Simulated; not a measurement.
**BSiH2 (doublet): trial inputs and their diagnosis at scale of all distances = 1.127**

4 inputs are run for BSiH2 (doublet) as typed; the log has to tell whether the result can be used and what must change.

Program: an electronic-structure code, Gaussian basis. Level of theory: the settings change from run to run. These are calculated values, not measurements.

14 further runs of the same task are left out: 1 for a mislabelled method, 9 that didn't finish, 4 set aside as unsound or not needed.

### Step 1. What is computed

The geometry derives from a PBE0/def2-TZVP stationary point (not a proven minimum). All distances are scaled together.

4 atoms, charge 0, spin multiplicity 2.

Atoms are counted from 1 here; the program's logs count them from 0.

Bond lengths: Si1–B2 2.202 Å, Si1–H3 1.691 Å, Si1–H4 1.691 Å. Angles: B2–Si1–H3 102.8°, B2–Si1–H4 102.8°, H3–Si1–H4 107.0°.

### Step 2. Attempt 1

in.yaml

```yaml
crystal:
  periodic: [false, false, false]
  atoms:
    - {symbol: Si, position_ang: [-0.095796, 0.000001, 0.557062]}
    - {symbol: B, position_ang: [0.099709, -0.000001, -1.636242]}
    - {symbol: H, position_ang: [0.799915, -1.360106, 1.013968]}
    - {symbol: H, position_ang: [0.799916, 1.360107, 1.013966]}
basis:
  gaussian: {orbitals: cc-pVDZ}
magnetization: {spin_polarized: false, initial_magnetization: 1}
correlation: {method: sc_nevpt2, electrons: valence, active_space: {window: {electrons: 3, orbitals: 3}, states: [{multiplicity: 2, weights: []}]}}
```

Run with:

```bash
> dft run in.yaml --threads 1 --pin off --events-out ev --progress --plain --max-ram 2393MiB
```

Output:

```text
Error: set 0 has no weights, but each of its states needs one positive weight
```

Wall time 0.03 s (1 thread of Intel Xeon 6975P-C, shared host).

**Diagnosis.** The run was refused. The list of states asked for (weights, spin or count) can't be met. Cure: mend what the message names.

### Step 3. Attempt 2

in.yaml

```yaml
crystal:
  periodic: [false, false, false]
  atoms:
    - {symbol: Si, position_ang: [-0.095796, 0.000001, 0.557062]}
    - {symbol: B, position_ang: [0.099709, -0.000001, -1.636242]}
    - {symbol: H, position_ang: [0.799915, -1.360106, 1.013968]}
    - {symbol: H, position_ang: [0.799916, 1.360107, 1.013966]}
basis:
  gaussian: {orbitals: cc-pVDZ}
magnetization: {spin_polarized: false, initial_magnetization: 1}
correlation: {method: ccsdtqp, electrons: all}
accuracy: high
```

Launched as before.

Output:

```text
Error: YAML parse error: error: line 11 column 23: unknown variant `ccsdtqp`, expected one of mp2, rpa, ccsd, ccsd_t, bccd, bccd_t, ccsdt, ccsdt_q, ccsdt_q_b, ccsdtq, fci, sc_nevpt2, fic_nevpt4_sd, fic_mrcisd_q, fic_mrcisd_q_relaxed
  --> <input>:11:23
   |
 9 |   gaussian: {orbitals: cc-pVDZ}
10 | magnetization: {spin_polarized: false, initial_magnetization: 1}
11 | correlation: {method: ccsdtqp, electrons: all}
   |                       ^ unknown variant `ccsdtqp`, expected one of mp2, rpa, ccsd, ccsd_t, bccd, bccd_t, ccsdt, ccsdt_q, ccsdt_q_b, ccsdtq, fci, sc_nevpt2, fic_nevpt4_sd, fic_mrcisd_q, fic_mrcisd_q_relaxed
12 | accuracy: high
   |
```

Wall time 0.03 s (1 thread of Intel Xeon 6975P-C, shared host).

Diagnosis: The run was refused. The method's name isn't one that the program knows. To mend it, name one from the list in the message.

### Step 4. Attempt 3

in.yaml

```yaml
crystal:
  periodic: [false, false, false]
  atoms:
    - {symbol: Si, position_ang: [-0.095796, 0.000001, 0.557062]}
    - {symbol: B, position_ang: [0.099709, -0.000001, -1.636242]}
    - {symbol: H, position_ang: [0.799915, -1.360106, 1.013968]}
    - {symbol: H, position_ang: [0.799916, 1.360107, 1.013966]}
basis:
  gaussian: {orbitals: cc-pVDZ}
correlation: {active_space: {window: {electrons: 3, orbitals: 3}}}
scf: {lower_state_search: off}
magnetization: {spin_polarized: true, initial_magnetization: 1}
```

Same command.

Output:

```text
Error: invalid value for `correlation.active_space`: it starts from restricted Hartree–Fock orbitals; set hamiltonian.xc: hf without magnetization.spin_polarized
```

It took 0.03 s on 1 thread of Intel Xeon 6975P-C, shared host.

**Diagnosis.** The run was refused. An active space is asked on unrestricted orbitals. Fix: drop spin_polarized: true.

### Step 5. Attempt 4

in.yaml

```yaml
crystal:
  periodic: [false, false, false]
  atoms:
    - {symbol: Si, position_ang: [-0.095796, 0.000001, 0.557062]}
    - {symbol: B, position_ang: [0.099709, -0.000001, -1.636242]}
    - {symbol: H, position_ang: [0.799915, -1.360106, 1.013968]}
    - {symbol: H, position_ang: [0.799916, 1.360107, 1.013966]}
basis:
  gaussian: {orbitals: cc-pVDZ}
magnetization: {spin_polarized: false, initial_magnetization: 1}
correlation: {active_space: {window: {electrons: 3, orbitals: 3}, states: [{multiplicity: 2, weights: []}]}}
accuracy: high
```

Same command.

Output:

```text
Error: set 0 has no weights, but each of its states needs one positive weight
```

Run time: 0.03 s. Hardware: 1 thread of Intel Xeon 6975P-C, shared host.

**Diagnosis.** The run was refused. The list of states asked for (weights, spin or count) can't be met. Cure: mend what the message names.

### Step 6. How the runs ended

| attempt | level | ended | cause | time |
| --- | --- | --- | --- | --- |
| 1 | NEVPT2(3,3)/cc-pVDZ | refused | the list of states asked for (weights, spin or count) can't be met | 0.03 s |
| 2 | 'ccsdtqp'/cc-pVDZ | refused | the method's name isn't one that the program knows | 0.03 s |
| 3 | CASSCF(3,3)/cc-pVDZ | refused | an active space is asked on unrestricted orbitals | 0.03 s |
| 4 | CASSCF(3,3)/cc-pVDZ | refused | the list of states asked for (weights, spin or count) can't be met | 0.03 s |

4 refused.
